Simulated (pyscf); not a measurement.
Hydrogen abstraction: H₂S (SMILES S) + O (SMILES [O]) [triplet] → SH• (SMILES [SH]) + OH• (SMILES [OH])

Gas phase, triplet surface, charge 0. Bonds broken: S1–H2. Bonds formed: H2–O4. Single points on ωB97X-D3(BJ)/def2-SVP structures (PySCF, gas phase). MP2 and CC: frozen core, UHF for open shells. ΔMP2 is the change of the MP2 total energy from the triple- to the quadruple-zeta basis.

Transition state (Å):

```xyz
4

S      0.8084     0.1849    -0.0987
H      0.1244    -0.7732    -0.9374
H     -0.1064     1.1474    -0.3212
O     -0.3513    -0.8302    -2.2086
```

One imaginary mode, 1189i cm⁻¹; descent along it reached the two sides named, in the forms told below.

```
bond   change  reactant side (Å)  saddle  product side
-----  ------  -----------------  ------  ------------
S1–H2  breaks              1.346   1.445         2.429
H2–O4   forms                2.8   1.358         0.974
```

Electronic energies relative to the separated reactants (eV):

```
level                             barrier  reaction energy  reverse barrier
--------------------------------  -------  ---------------  ---------------
ωB97X-D3(BJ)/def2-TZVP               0.20            -0.45             0.65
PBE/def2-TZVP                       -0.45            -0.62             0.17
r²SCAN/def2-TZVP                    -0.20            -0.59             0.39
B3LYP-D3(BJ)/def2-TZVP              -0.05            -0.55             0.50
PBE0-D3(BJ)/def2-TZVP                0.02            -0.48             0.50
M06-2X/def2-TZVP                     0.22            -0.48             0.70
ωB97M-D3(BJ)/def2-TZVP               0.23            -0.44             0.67
HF/def2-TZVP                         1.11            +0.06             1.06
MP2/def2-QZVPP                       0.52            -0.49             1.02
CCSD/def2-TZVPP                      0.50            -0.40             0.90
CCSD(T)/def2-TZVPP                   0.39            -0.42             0.81
CCSD(T)/def2-TZVPP + ΔMP2(QZVPP)     0.36            -0.46             0.82
```

With CCSD(T)/def2-TZVPP + ΔMP2(QZVPP) energies and thermal terms (ideal gas, 1 atm, RRHO with modes under 100 cm⁻¹ raised to 100, one conformer, R ln 2 for rigid chiral ones), in eV:

```
T (K)   ΔH‡   ΔG‡     ΔH     ΔG
-----  ----  ----  -----  -----
298    0.26  0.52  -0.46  -0.50
600    0.25  0.78  -0.46  -0.54
900    0.25  1.05  -0.46  -0.58
1200   0.25  1.31  -0.48  -0.62
```

On the product side the descent ends in a bound adduct, 0.51 eV under the separated species and 1.17 eV under the saddle at ωB97X-D3(BJ)/def2-TZVP. At PBE, r²SCAN, B3LYP-D3(BJ) this geometry lies under the reactants; that is no barrier but a single point on another level's saddle; such a level's own saddle wasn't sought. SH• + OH• also meet on a surface of lower spin, which isn't treated here. One saddle was located; it need not be the lowest between these sides. The angle at the transferred H is 137°. The CCSD(T) − MP2 part came from the unnamed code, without density fitting, on the same reference. Left out: orbital degeneracy and the spin-orbit lowering of OH, O, SH.
